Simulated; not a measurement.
# CH2S: levels of theory, part 2 of 2

The task, for CH2S: compare levels of theory.

Hartree-Fock, Gaussian basis 6-31g*, and further levels as typed in the inputs.

**9. Relaxing the atoms: wB97X-V, Gaussian basis cc-pV(T+d)Z**

Input file input.yaml:

```yaml
relax:
  f_tol: 0.001
  max_steps: 200
crystal:
  periodic: [false, false, false]
  atoms:
    - { symbol: C, position_ang: [-0.1155, 0.01519, 0.12404] }
    - { symbol: S, position_ang: [1.46667, -0.19285, -0.36875] }
    - { symbol: H, position_ang: [-0.56064, 1.01159, 0.27796] }
    - { symbol: H, position_ang: [-0.79053, -0.83393, 0.319] }
basis:
  gaussian: { orbitals: "cc-pV(T+d)Z.json" }
hamiltonian:
  xc: { name: wB97X-V }
output:
  orbitals: {}
```

Run with:

```sh
dft run input.yaml --threads 4 --pin off --max-ram 16384MiB --backend cpu --events-out ev --progress --plain --runs-dir out
```

Output, cut to the lines that bear on the results:

```text
Warning: RAYON_NUM_THREADS=4 ignored (pool sized by the plan → 4); use --threads N
[...]
Functional definition: wB97X-V
[...]
      + integral(e_c_pw_opposite_spin*poly(b97_u_opposite, cos0, cos1)) + vv10(b, c)
585 factors; their error is unknown
133 factors; integrals over basis functions are off by at most 9.2e-6 eV
[...]
mean field -11902.62136045 eV, -437.4132671100 hartree, gradient 1.6e-5 eV, S^2 0.000000; 0 other end points of the search recorded, 0 dependent functions left out
[...]
reference -11902.62135917 eV, -437.4132670628 hartree; 12, 12 occupied and 85, 85 virtual orbitals, 585 factors
relax step   1: F+E_penalty+E_count = -11902.62136045 eV  Δ(F+E_penalty+E_count) = +0.000e0 eV  max|allowed force component| = 2.749e0 eV/Å  Δτ_max = 0.0000 Å  (28 SCF iters, accepted)
[...]
relax step   8: F+E_penalty+E_count = -11902.74025508 eV  Δ(F+E_penalty+E_count) = -6.096e-8 eV  max|allowed force component| = 1.122e-4 eV/Å  Δτ_max = 0.0000 Å  (20 SCF iters, accepted)
585 factors; their error is unknown
133 factors; integrals over basis functions are off by at most 8.5e-6 eV
[...]
mean field -11902.74025508 eV, -437.4176364069 hartree, gradient 2.1e-5 eV, S^2 0.000000; 1 other end points of the search recorded, 0 dependent functions left out
[...]
reference -11902.74025380 eV, -437.4176363600 hartree; 12, 12 occupied and 85, 85 virtual orbitals, 585 factors
Total energy: -11902.74025380 eV, -437.4176363600 hartree
Atom 0 at    -0.104399     0.013724     0.120422 Å, force     0.000112    -0.000016    -0.000036 eV/Å
Atom 1 at     1.409651    -0.185307    -0.348875 Å, force    -0.000062     0.000009     0.000020 eV/Å
Atom 2 at    -0.538504     1.001970     0.269979 Å, force    -0.000017     0.000068     0.000006 eV/Å
Atom 3 at    -0.766748    -0.830387     0.310724 Å, force    -0.000034    -0.000061     0.000009 eV/Å
Dipole moment:    -0.351395     0.046193     0.108919 e Å
```

Wall time 3.9 s (4 threads of AMD EPYC 9R45 (Zen 5), shared host); peak memory 0.2 GiB.

Step by step:

```csv
step,E - E(step 1) (eV),largest force component (eV/Å)
1,0.0000,2.7491
2,-0.0982,1.2474
3,-0.0993,1.2163
4,0.2404,2.7004
5,-0.1189,0.0430
6,-0.1189,0.0337
7,-0.1189,0.0015
8,-0.1189,0.0001
```

Step 1 is the start. Step 4 was tried and not accepted.

Before: Bond lengths: C1–S2 1.670 Å, C1–H3 1.102 Å, C1–H4 1.102 Å. Angles: S2–C1–H3 122.4°, S2–C1–H4 122.4°, H3–C1–H4 115.1°.

After: Bond lengths: C1–S2 1.598 Å, C1–H3 1.090 Å, C1–H4 1.090 Å. Angles: S2–C1–H3 122.1°, S2–C1–H4 122.1°, H3–C1–H4 115.9°.

**10. Relaxing the atoms: B2PLYP, Gaussian basis cc-pV(T+d)Z**

input.yaml, as its differences from that of step 9:

```diff
@@ -13,4 +13,2 @@
 hamiltonian:
-  xc: { name: wB97X-V }
-output:
-  orbitals: {}
+  xc: { name: B2PLYP }
```

Run with:

```sh
dft run input.yaml --threads 4 --pin off --max-ram 16384MiB --backend cpu --events-out ev --progress --plain --runs-dir out
```

Output, cut to the lines that bear on the results:

```text
Warning: RAYON_NUM_THREADS=4 ignored (pool sized by the plan → 4); use --threads N
[...]
Functional definition: B2PLYP
[...]
637 factors; integrals over basis functions are off by at most 2.4e-4 eV
[...]
mean field -11897.25606365 eV, -437.2160960895 hartree, gradient 1.5e-6 eV, S^2 0.000000; 0 other end points of the search recorded, 0 dependent functions left out
6 core orbitals not correlated: weight in the atoms' cores, before any rotation towards them, 1.000 or more for the frozen orbitals, at most 0.000 for the correlated occupied ones
reference -11897.25617633 eV, -437.2161002304 hartree; 6, 6 occupied and 85, 85 virtual orbitals, 637 factors
second order -11.50206177 eV of doubles, -0.00000000 eV of singles
[...]
relax step   1: F+E_penalty+E_count = -11900.36162033 eV  Δ(F+E_penalty+E_count) = +0.000e0 eV  max|allowed force component| = 2.134e0 eV/Å  Δτ_max = 0.0000 Å  (52 SCF iters, accepted)
[...]
637 factors; integrals over basis functions are off by at most 3.0e-4 eV
mean field -11897.38365655 eV, -437.2207850418 hartree, gradient 1.0e-6 eV, S^2 0.000000; 1 other end points of the search recorded, 0 dependent functions left out
6 core orbitals not correlated: weight in the atoms' cores, before any rotation towards them, 1.000 or more for the frozen orbitals, at most 0.000 for the correlated occupied ones
reference -11897.38376903 eV, -437.2207891756 hartree; 6, 6 occupied and 85, 85 virtual orbitals, 637 factors
second order -11.33519018 eV of doubles, -0.00000000 eV of singles
[...]
Total energy: -11900.44427038 eV, -437.3332605256 hartree
Atom 0 at    -0.107980     0.014197     0.121625 Å, force     0.000202    -0.000025    -0.000066 eV/Å
Atom 1 at     1.416782    -0.186271    -0.352296 Å, force    -0.000099     0.000012     0.000031 eV/Å
Atom 2 at    -0.540669     0.999080     0.271157 Å, force    -0.000026     0.000211     0.000013 eV/Å
Atom 3 at    -0.768133    -0.827005     0.311764 Å, force    -0.000077    -0.000199     0.000022 eV/Å
Dipole moment:    -0.335200     0.044070     0.104185 e Å
```

Run time: 3.7 s. Hardware: 4 threads of AMD EPYC 9R45 (Zen 5), shared host; peak memory 0.2 GiB.

Step by step:

```
step  energy from step 1 (eV)  largest force component (eV/Å)
   1                   0.0000                          2.1340
   2                  -0.0661                          1.0462
   3                   0.0174                          1.3943
   4                  -0.0825                          0.0683
   5                  -0.0825                          0.0118
   6                  -0.0825                          0.0013
   7                  -0.0825                          0.0002
```

Step 1 is the start. Step 3 was tried and not accepted.

Before: Bond lengths: C1–S2 1.670 Å, C1–H3 1.102 Å, C1–H4 1.102 Å. Angles: S2–C1–H3 122.4°, S2–C1–H4 122.4°, H3–C1–H4 115.1°.

After: Bond lengths: C1–S2 1.609 Å, C1–H3 1.086 Å, C1–H4 1.086 Å. Angles: S2–C1–H3 122.1°, S2–C1–H4 122.1°, H3–C1–H4 115.9°.

**11. Relaxing the atoms: MP2 on Hartree-Fock, Gaussian basis cc-pV(T+d)Z**

input.yaml, as its differences from that of step 10:

```diff
@@ -13,2 +13,4 @@
 hamiltonian:
-  xc: { name: B2PLYP }
+  xc: hf
+correlation:
+  method: mp2
```

Run with:

```sh
dft run input.yaml --threads 4 --pin off --max-ram 16384MiB --backend cpu --events-out ev --progress --plain --runs-dir out
```

Output, cut to the lines that bear on the results:

```text
Warning: RAYON_NUM_THREADS=4 ignored (pool sized by the plan → 4); use --threads N
[...]
Functional definition: HF
[...]
637 factors; integrals over basis functions are off by at most 2.4e-4 eV
[...]
mean field -11879.21286754 eV, -436.5530208625 hartree, gradient 1.6e-6 eV, S^2 0.000000; 0 other end points of the search recorded, 0 dependent functions left out; unrestricted orbitals would lower it
6 core orbitals not correlated: weight in the atoms' cores, before any rotation towards them, 1.000 or more for the frozen orbitals, at most 0.000 for the correlated occupied ones
reference -11879.21286754 eV, -436.5530208625 hartree; 6, 6 occupied and 85, 85 virtual orbitals, 637 factors
second order -9.18708084 eV of doubles, -0.00000000 eV of singles
[...]
mean field -11879.36909252 eV, -436.5587620245 hartree, gradient 1.1e-6 eV, S^2 0.000000; 1 other end points of the search recorded, 0 dependent functions left out; unrestricted orbitals would lower it
6 core orbitals not correlated: weight in the atoms' cores, before any rotation towards them, 1.000 or more for the frozen orbitals, at most 0.000 for the correlated occupied ones
reference -11879.36909252 eV, -436.5587620245 hartree; 6, 6 occupied and 85, 85 virtual orbitals, 637 factors
second order -9.11573786 eV of doubles, -0.00000000 eV of singles
[...]
Total energy: -11888.48483038 eV, -436.8937592121 hartree
Atom 0 at    -0.109294     0.014370     0.122048 Å, force    -0.000012     0.000001     0.000003 eV/Å
Atom 1 at     1.415870    -0.186156    -0.352213 Å, force     0.000014    -0.000002    -0.000004 eV/Å
Atom 2 at    -0.539326     1.000787     0.270863 Å, force    -0.000002    -0.000004     0.000001 eV/Å
Atom 3 at    -0.767251    -0.829001     0.311552 Å, force     0.000000     0.000005     0.000000 eV/Å
Dipole moment:    -0.313897     0.041271     0.097609 e Å
Checks for a lower state left out: cluster_reference
```

It took 2.1 s on 4 threads of AMD EPYC 9R45 (Zen 5), shared host; peak memory 0.18 GiB.

Step by step:

```csv
step,E - E(step 1) (eV),largest force component (eV/Å)
1,0.0000,2.2156
2,-0.0698,1.0223
3,-0.0005,1.2742
4,-0.0842,0.1330
5,-0.0849,0.0258
6,-0.0849,0.0038
7,-0.0849,0.0024
8,-0.0849,0.0000
```

Step 1 is the start. Step 3 was tried and not accepted.

Before: Bond lengths: C1–S2 1.670 Å, C1–H3 1.102 Å, C1–H4 1.102 Å. Angles: S2–C1–H3 122.4°, S2–C1–H4 122.4°, H3–C1–H4 115.1°.

After: Bond lengths: C1–S2 1.610 Å, C1–H3 1.086 Å, C1–H4 1.086 Å. Angles: S2–C1–H3 121.9°, S2–C1–H4 121.9°, H3–C1–H4 116.2°.

**12. Relaxing the atoms: CCSD(T) on Hartree-Fock, Gaussian basis cc-pV(D+d)Z**

input.yaml, as its differences from that of step 11:

```diff
@@ -11,3 +11,3 @@
 basis:
-  gaussian: { orbitals: "cc-pV(T+d)Z.json" }
+  gaussian: { orbitals: "cc-pV(D+d)Z.json" }
 hamiltonian:
@@ -15,2 +15,2 @@
 correlation:
-  method: mp2
+  method: ccsd_t
```

Run with:

```sh
dft run input.yaml --threads 4 --pin off --max-ram 16384MiB --backend cpu --events-out ev --progress --plain --runs-dir out
```

Output, cut to the lines that bear on the results:

```text
Warning: RAYON_NUM_THREADS=4 ignored (pool sized by the plan → 4); use --threads N
[...]
Functional definition: HF
[...]
515 factors; integrals over basis functions are off by at most 2.1e-4 eV
[...]
mean field -11878.53836688 eV, -436.5282334202 hartree, gradient 2.5e-6 eV, S^2 0.000000; 0 other end points of the search recorded, 0 dependent functions left out; unrestricted orbitals would lower it
6 core orbitals not correlated: weight in the atoms' cores, before any rotation towards them, 1.000 or more for the frozen orbitals, at most 0.000 for the correlated occupied ones
reference -11878.53836688 eV, -436.5282334202 hartree; 6, 6 occupied and 35, 35 virtual orbitals, 515 factors
second order -7.36888696 eV of doubles, -0.00000000 eV of singles
cycle   1  -7.74954899 eV  change   -3.8e-1 eV  update   8.6e-2
[...]
perturbative correction -0.33360195 eV, -0.0122596456 hartree
[...]
6 core orbitals not correlated: weight in the atoms' cores, before any rotation towards them, 1.000 or more for the frozen orbitals, at most 0.000 for the correlated occupied ones
reference -11878.64227687 eV, -436.5320520422 hartree; 6, 6 occupied and 35, 35 virtual orbitals, 515 factors
second order -7.32004949 eV of doubles, -0.00000000 eV of singles
[...]
cycle  10  -8.06562873 eV  change   -2.5e-6 eV  update   2.3e-6
[...]
perturbative correction -0.31750581 eV, -0.0116681234 hartree
[...]
Total energy: -11887.02541142 eV, -436.8401265544 hartree
Atom 0 at    -0.106206     0.013964     0.121013 Å, force     0.000971    -0.000163    -0.000295 eV/Å
Atom 1 at     1.436037    -0.188788    -0.357474 Å, force     0.000130     0.000006    -0.000042 eV/Å
Atom 2 at    -0.549538     1.013687     0.273759 Å, force    -0.000445     0.000803     0.000148 eV/Å
Atom 3 at    -0.780293    -0.838863     0.314953 Å, force    -0.000656    -0.000646     0.000189 eV/Å
Dipole moment:    -0.294814     0.038757     0.091468 e Å
```

Wall time 2.6 s (4 threads of AMD EPYC 9R45 (Zen 5), shared host); peak memory 0.16 GiB.

The steps of the relaxation:

| step | E - E(step 1) (eV) | largest force component (eV/Å) |
| --- | --- | --- |
| 1 | 0.0000 | 1.5004 |
| 2 | -0.0280 | 0.7264 |
| 3 | 0.0425 | 1.1806 |
| 4 | -0.0346 | 0.1473 |
| 5 | -0.0356 | 0.0057 |
| 6 | -0.0356 | 0.0020 |
| 7 | -0.0356 | 0.0011 |
| 8 | -0.0356 | 0.0010 |

Step 1 is the start. Steps 3, 7 were tried and not accepted.

Before: Bond lengths: C1–S2 1.670 Å, C1–H3 1.102 Å, C1–H4 1.102 Å. Angles: S2–C1–H3 122.4°, S2–C1–H4 122.4°, H3–C1–H4 115.1°.

After: Bond lengths: C1–S2 1.627 Å, C1–H3 1.104 Å, C1–H4 1.104 Å. Angles: S2–C1–H3 122.3°, S2–C1–H4 122.3°, H3–C1–H4 115.5°.

**13. The runs side by side**

What follows sums up all 2 parts.

```
step                                                level  energy (eV)  charge  2S+1 typed  ⟨S²⟩  dipole (D)    time
   2                  Hartree-Fock, Gaussian basis 6-31g*   -11877.946       0           1  0.00        2.23  0.61 s
   3             Hartree-Fock, Gaussian basis cc-pV(T+d)Z   -11879.382       0           1  0.00        2.06  0.98 s
   4                      LDA, Gaussian basis cc-pV(T+d)Z   -11857.238       0           1  0.00        1.62   1.2 s
   5                      PBE, Gaussian basis cc-pV(T+d)Z   -11898.696       0           1  0.00        1.64   1.5 s
   6                   r2SCAN, Gaussian basis cc-pV(T+d)Z   -11903.322       0           1  0.00        1.76     2 s
   7                    B3LYP, Gaussian basis cc-pV(T+d)Z   -11905.412       0           1  0.00        1.70   1.5 s
   8                     PBE0, Gaussian basis cc-pV(T+d)Z   -11899.629       0           1  0.00        1.74   1.5 s
   9                  wB97X-V, Gaussian basis cc-pV(T+d)Z   -11902.740       0           1  0.00        1.78   3.9 s
  10                   B2PLYP, Gaussian basis cc-pV(T+d)Z   -11900.444       0           1  0.00        1.70   3.7 s
  11      MP2 on Hartree-Fock, Gaussian basis cc-pV(T+d)Z   -11888.485       0           1  0.00        1.59   2.1 s
  12  CCSD(T) on Hartree-Fock, Gaussian basis cc-pV(D+d)Z   -11887.025       0           1  0.00        1.49   2.6 s
```

Totals of different systems or levels have different zeros; only balanced differences at one level mean anything.

What this shows: The rows set the runs side by side; convergence of the settings was not tested in this session.
